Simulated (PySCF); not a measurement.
Level of theory: B3LYP-D3(BJ)/def2-TZVP in PySCF. All species are isolated molecules in the gas phase. 

Reference species (SMILES): `[CH2]C([CH2])=C` (neutral, multiplicity 3).

The dipole moment is 0.00 D and the highest occupied spin orbital is -5.84 eV.

After one change: the dipole moment goes up by 2.80 D; the highest occupied spin orbital drops to -6.64 eV.

Problem. Which change was made? The new species, also computed as a neutral triplet, is one of these.
A. `[CH2]S[CH2]`
B. `C1=CN=C1`
C. `[CH2]C([CH2])=O`
D. `[CH2]C[CH2]`

Solution. C, `[CH2]C([CH2])=O`
